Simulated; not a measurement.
CH₄AlCl, SMILES `[CH3][AlH][Cl]`. Total charge 0; spin multiplicity 1.

```xyz
7

C    -0.377   -0.633   -0.582
Al    0.374    0.584    0.726
Cl    1.140    2.439    0.090
H     0.156   -1.589   -0.566
H    -0.334   -0.236   -1.598
H    -1.422   -0.856   -0.346
H     0.464    0.291    2.275
```

(1) What are the harmonic wavenumbers in cm⁻¹ at PBE0-D4/def2-TZVP (finite differences of forces, unscaled)? (Estimate.)

## Answers

(1) Computed: 36i, 170, 399, 489, 578, 668, 679, 758, 1221, 1436, 1440, 1952, 3039, 3111, 3144.

Wall-clock times of runs on this molecule (7 atoms): PBE0-D4/def2-TZVP relaxation, 8 s; PBE0-D4/def2-TZVP vibrational analysis, 58 s. They ran on 2 threads (processor not recorded). The program was a development build.
